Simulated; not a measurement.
C2HF3, SMILES `FC=C(F)F`. Total charge 0; spin multiplicity 1.

Cartesian coordinates in Å:
```
F -0.6619 1.0772 1.2351
C -0.3510 -0.0501 0.5967
C 0.3155 -0.0195 -0.5424
F 0.7268 1.0655 -1.1453
F 0.6435 -1.1033 -1.2061
H -0.6730 -0.9697 1.0620
```

(1) What are the harmonic wavenumbers in cm⁻¹ at PBE0-D4/def2-TZVP (finite differences of forces, unscaled)? (Estimate.)

(2) Is this a minimum?

(3) Give the ideal-gas thermochemistry at 298.15 K and 1 bar (rigid rotor, harmonic oscillator; point group Cs, symmetry number 1).

(4) And at 400, 500, 600, 800 and 1000 K?

(5) Rotational constants (cm⁻¹)?

## Answers

(1) Computed: 234, 315, 493, 597, 635, 790, 960, 1202, 1295, 1391, 1858, 3264.

(2) Yes, all 12 modes are real.

(3) Zero-point energy 78.0 kJ/mol; H(298) − E = 92.1 kJ/mol; entropy 291.6 J/(mol·K), of which translation 163.8, rotation 106.3, vibration 21.5; G(298) − E = 5.2 kJ/mol.

(4) 
| T (K) | H − E (kJ/mol) | S (J/mol/K) | G − E (kJ/mol) |
| --- | --- | --- | --- |
| 400 | 99.6 | 313.2 | -25.7 |
| 500 | 108.1 | 332.1 | -57.9 |
| 600 | 117.4 | 349.0 | -92.0 |
| 800 | 137.7 | 378.2 | -164.8 |
| 1000 | 159.7 | 402.7 | -243.0 |

(5) 0.3583, 0.1296, 0.09516.

Wall-clock times of runs on this molecule (6 atoms): PBE0-D4/def2-TZVP relaxation, 12 s; PBE0-D4/def2-TZVP vibrational analysis, 42 s. They ran on 2 threads (processor not recorded). The program was a development build.
